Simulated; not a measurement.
Input file:

```yaml
crystal:
  periodic: [false, false, false]
  atoms:
    - {symbol: B, position_ang: [0.000000, 0.000000, -1.472133]}
    - {symbol: C, position_ang: [0.000000, 0.000000, -0.102133]}
    - {symbol: Si, position_ang: [0.000000, 0.000000, 1.574267]}
basis:
  gaussian: {orbitals: cc-pVDZ}
total_charge: 1
magnetization: {spin_polarized: false, initial_magnetization: 2}
correlation: {method: sc_nevpt2, electrons: valence, active_space: {window: {electrons: 4, orbitals: 4}, states: [{multiplicity: 3, weights: [1, 1]}], root: 2}}
```

```sh
$ dft run in.yaml --threads 1 --pin off --events-out ev --progress --plain --max-ram 2393MiB
```

Task: One thing in this input was set wrong on purpose, beside settings that are merely unusual. What is the gravest fault, and what does the program do?

Result: Root beyond the states. How the run ends: refused.
```
Error: the active space averages no state 2, counted from zero
```

Timing: the run behind this (3 atoms in its input) lasted 0.03 s of wall time on one thread of Arm Neoverse V1. The host was shared, so the time is rough. The program was a development build.
